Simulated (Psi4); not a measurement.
# C2H4O (acetaldehyde) at MP2/def2-TZVP (Cholesky decomposition, density fitting for correlation, cholesky tolerance 1e-05, sweep point 7)

Aim: the vertical singlet–triplet gap of C2H4O (acetaldehyde) at MP2/def2-TZVP (Cholesky decomposition, density fitting for correlation, cholesky tolerance 1e-05, sweep point 7), from 2 runs. 

Program for the calculation: Psi4 1.11.

2 further runs of the same task are left out: 2 set aside as unsound or not needed.

**1. The molecule**

C2H4O: 7 atoms, total charge 0, spin state singlet. SMILES: `CC=O`. The shape is that of a GFN2-xTB optimisation.

Bond lengths: C1–C2 1.499 Å, C2–O3 1.198 Å, C1–H4 1.089 Å, C1–H5 1.089 Å, C1–H6 1.085 Å, C2–H7 1.108 Å. Angles: C1–C2–O3 124.8°, C1–C2–H7 114.6°, O3–C2–H7 120.6°, C2–C1–H4 108.9°, C2–C1–H5 109.3°, C2–C1–H6 111.9°, H4–C1–H5 107.0°, H4–C1–H6 109.7°, H5–C1–H6 110.0°.

**2. A single-point energy at MP2/def2-TZVP (Cholesky decomposition, density fitting for correlation, cholesky tolerance 1e-05, sweep point 7)**

input.dat reads:

```
memory 1600 mb

molecule geom {
  0 1
  C     -0.96001867     0.62001914    -0.43140558
  C      1.27208804    -0.79311805     0.59053941
  O      2.28318600    -2.53563451    -0.44198804
  H     -2.54544219    -0.68009353    -0.61527593
  H     -0.52286832     1.30464802    -2.32200098
  H     -1.49110730     2.18873749     0.77643177
  H      1.96416244    -0.10455855     2.44369934
  units bohr
  symmetry c1
}

set puream true
set scf_type cd
set num_frozen_docc 3
set cholesky_tolerance 1e-05

e, wfn = energy("mp2/def2-TZVP", return_wfn=True)
print_variables()
```

Run with:

```sh
$ psi4 -i input.dat -o output.dat -n 1
```

output.dat:

```text
[...]
  Running in c1 symmetry.
[...]
  Nuclear repulsion =   70.053335441006951
[...]
  Multiplicity = 1
[...]
  Nalpha       = 12
  Nbeta        = 12
[...]
    Number of basis functions: 117
[...]
   @RHF iter   1:  -152.86341975600192   -6.79565e-01   4.09473e-03 ADIIS/DIIS
[...]
   @RHF iter  12:  -152.97801810334215   -3.80851e-12   3.39176e-09 DIIS
[...]
    Orbital Energies [Eh]
    ---------------------
    Doubly Occupied:
       1A    -20.556162     2A    -11.332872     3A    -11.238160
       4A     -1.400363     5A     -1.022420     6A     -0.801572
       7A     -0.677146     8A     -0.628720     9A     -0.607324
      10A     -0.564339    11A     -0.505553    12A     -0.424449
[...]
  @RHF Final Energy:  -152.97801810334215
   => Energetics <=
    Nuclear Repulsion Energy =             70.0533354410069506
    One-Electron Energy =                -346.5445482985343233
    Two-Electron Energy =                 123.5131947541852355
    Total Energy =                       -152.9780181033421513
[...]
 Multipole Moments:
 ------------------------------------------------------------------------------------
     Multipole            Electronic (a.u.)      Nuclear  (a.u.)        Total (a.u.)
 ------------------------------------------------------------------------------------
 L = 1.  Multiply by 2.5417464519 to convert [e a0] to [Debye]
 Dipole X            :          2.3037668           -2.9807422           -0.6769754
 Dipole Y            :         -2.1965755            3.1382027            0.9416272
 Dipole Z            :          0.0350504            0.3591991            0.3942495
 Magnitude           :                                                    1.2249041
[...]
```

It took 8.1 s on 1 thread of Intel Xeon Platinum 8488C (Sapphire Rapids), shared host; peak memory 0.29 GiB.

**3. The triplet, same level**

input.dat reads:

```
memory 1600 MB

molecule mol {
  0 3
  C     -0.96001867     0.62001914    -0.43140558
  C      1.27208804    -0.79311805     0.59053941
  O      2.28318600    -2.53563451    -0.44198804
  H     -2.54544219    -0.68009353    -0.61527593
  H     -0.52286832     1.30464802    -2.32200098
  H     -1.49110730     2.18873749     0.77643177
  H      1.96416244    -0.10455855     2.44369934
  units au
  symmetry c1
}

set {
  basis def2-TZVP
  reference uhf
  puream true
  scf_type cd
  num_frozen_docc 3
  cholesky_tolerance 1e-05
  maxiter 150
}

e, wfn = energy('mp2', return_wfn=True)
```

Run with:

```sh
$ psi4 -n 1 input.dat output.dat
```

output.dat:

```text
[...]
  Running in c1 symmetry.
[...]
  Nuclear repulsion =   70.053335441006951
[...]
  Multiplicity = 3
[...]
  Nalpha       = 13
  Nbeta        = 11
[...]
    Number of basis functions: 117
[...]
   @UHF iter   1:  -152.73710973515543   -5.53255e-01   3.35500e-03 ADIIS/DIIS
[...]
   @UHF iter  20:  -152.87066326490356   -1.46656e-11   5.00418e-09 DIIS
[...]
   @S^2 Observed:                2.019737559E+00
[...]
    Orbital Energies [Eh]
    ---------------------
    Alpha Occupied:
       1A    -20.651638     2A    -11.255793     3A    -11.236758
       4A     -1.513266     5A     -1.022421     6A     -0.841611
       7A     -0.754495     8A     -0.701838     9A     -0.680491
      10A     -0.571198    11A     -0.567851    12A     -0.494384
      13A     -0.274182
    Alpha Virtual:
      14A      0.149913    15A      0.181048    16A      0.218907
      17A      0.228718    18A      0.251050    19A      0.288214
      20A      0.330329    21A      0.333620    22A      0.361081
      23A      0.395736    24A      0.429769    25A      0.528850
[...]
  @UHF Final Energy:  -152.87066326490356
   => Energetics <=
    Nuclear Repulsion Energy =             70.0533354410069506
    One-Electron Energy =                -346.2276228743714910
    Two-Electron Energy =                 123.3036241684610133
    Total Energy =                       -152.8706632649035555
  UHF NO Occupations:
  HONO-2 :   11  A 1.9971310
  HONO-1 :   12  A 1.0000000
[...]
 Multipole Moments:
 ------------------------------------------------------------------------------------
     Multipole            Electronic (a.u.)      Nuclear  (a.u.)        Total (a.u.)
 ------------------------------------------------------------------------------------
 L = 1.  Multiply by 2.5417464519 to convert [e a0] to [Debye]
 Dipole X            :          2.7042054           -2.9807422           -0.2765368
 Dipole Y            :         -2.7266753            3.1382027            0.4115274
 Dipole Z            :         -0.1613741            0.3591991            0.1978250
 Magnitude           :                                                    0.5338184
[...]
```

Run time: 11 s. Hardware: 1 thread of Intel Xeon Platinum 8488C (Sapphire Rapids), shared host; peak memory 0.3 GiB.

**4. Outcome**

At MP2/def2-TZVP (Cholesky decomposition, density fitting for correlation, cholesky tolerance 1e-05, sweep point 7), 3 core orbitals frozen:

| quantity | value |
| --- | --- |
| singlet: total energy | -153.53173 Eh |
| singlet: HOMO energy (Hartree–Fock orbitals) | -11.55 eV |
| singlet: LUMO energy (Hartree–Fock orbitals) | 3.43 eV |
| singlet: HOMO–LUMO gap (Hartree–Fock orbitals) | 14.98 eV |
| singlet: correlation energy (3 core orbitals frozen) | -553.7 mEh |
| triplet: total energy | -153.37168 Eh |
| triplet: HOMO energy (Hartree–Fock orbitals) (highest over α and β) | -7.46 eV |
| triplet: LUMO energy (Hartree–Fock orbitals) (lowest over α and β) | 1.54 eV |
| triplet: correlation energy (3 core orbitals frozen) | -501.0 mEh |
| triplet: ⟨S²⟩ of the reference determinant | 2.020 |
| vertical energy of the triplet above the singlet | 4.355 eV |

**Reading.** At this shape the triplet lies 4.36 eV (420 kJ/mol) above the singlet.
